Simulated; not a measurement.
The structure below was handed to an optimiser as a first guess. Isobutane (intended: SMILES CC(C)C), all coordinates scaled by 1.25.

```xyz
14

C     -0.0338     1.7003    -0.6239
C      0.0374     0.1550     0.4929
C      1.5715    -0.9009     0.0751
C     -1.5555    -0.8764     0.3047
H      1.0931     2.4481    -0.4828
H     -0.1436     1.3350    -1.9302
H     -1.1050     2.4746    -0.3045
H      0.1374     0.5665     1.7966
H      2.7118    -0.1795     0.2453
H      1.5192    -1.3207    -1.2182
H      1.6339    -1.9960     0.8785
H     -1.5260    -1.9621     1.1229
H     -2.6496    -0.1327     0.6215
H     -1.6908    -1.3112    -0.9779
```
Charge 0, spin multiplicity 1.

Method: B3LYP (VWN5)-D3(BJ)/def2-TZVP, restricted.

After 8 energy evaluations the energy has fallen by 11.13 eV and the intended bonds are there. Against the start: Newly counted as bonds: C1–C2 (1.91 → 1.53 Å), C1–H5 (1.36 → 1.09 Å), C1–H6 (1.36 → 1.09 Å), C1–H7 (1.36 → 1.09 Å), C2–C3 (1.91 → 1.53 Å), C2–C4 (1.91 → 1.53 Å), C2–H8 (1.37 → 1.10 Å), C3–H9 (1.36 → 1.09 Å), and likewise the other five methyl C–H bonds. The end point (C3v): minimum.

Final geometry:
Distances (Å): C1–C2 1.529, C1–H5 1.092, C1–H6 1.094, C1–H7 1.092, C2–C3 1.529, C2–C4 1.529, C2–H8 1.096, C3–H9 1.092, C3–H10 1.094, C3–H11 1.092, C4–H12 1.092, C4–H13 1.092, C4–H14 1.094; angles (°): C2–C1–H5 111.3, C2–C1–H6 110.6, C2–C1–H7 111.3, H5–C1–H6 107.7, H5–C1–H7 108.0, H6–C1–H7 107.7, C1–C2–C3 111.0, C1–C2–C4 111.0, C1–C2–H8 107.9, C3–C2–C4 111.0, C3–C2–H8 107.9, C4–C2–H8 107.9, C2–C3–H9 111.3, C2–C3–H10 110.6, C2–C3–H11 111.3, H9–C3–H10 107.7, H9–C3–H11 108.0, H10–C3–H11 107.7, C2–C4–H12 111.3, C2–C4–H13 111.3, C2–C4–H14 110.6, H12–C4–H13 108.0, H12–C4–H14 107.7, H13–C4–H14 107.7.

Bonds are judged by distance (1.2 times the sum of covalent radii, 1.32 for bridging hydrogen, 1.5 where pieces are held stiffly; atoms across a flat four-ring of two O, N, S or halogen bridges, and doubly bridged s-block atoms, are not joined).
